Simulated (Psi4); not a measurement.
CH$_{6}$Si, charge -1, doublet, at a GFN2-xTB geometry of the parent state (a state made from the parent by changing its charge; the spin is typed, not shown lowest) (a gas-phase anion, which may not be bound at this level).

The Psi4 input:
```
memory 2 GB

molecule {
-1 2
  C    -0.01298196    0.00392095   -1.25022897
  Si    0.00669850   -0.00202315    0.64510011
  H    -0.01147190   -1.00712268   -1.64830101
  H    -0.89650587    0.50641306   -1.63436438
  H     0.85673226    0.51618733   -1.65253877
  H     0.00413621    1.37681588    1.13946736
  H    -1.17977102   -0.70041180    1.14524608
  H     1.21099302   -0.68708334    1.12046299
}

set basis 3-21g
set reference uks

energy('b3lyp')
print_variables()
```

**Question.** What does this run give for the nuclear repulsion energy, <S^2>, total energy, number of basis functions?

**Answer.** 
```yaml
nuclear_repulsion_energy: 62.7681 Eh
"<S^2>": 0.752
total_energy: -329.3307 Eh
number_of_basis_functions: 34
```

A gas-phase anion may not be bound at this level; its values then depend on the basis.

These values belong to the state on which the SCF converged, which isn't shown to be the lowest.
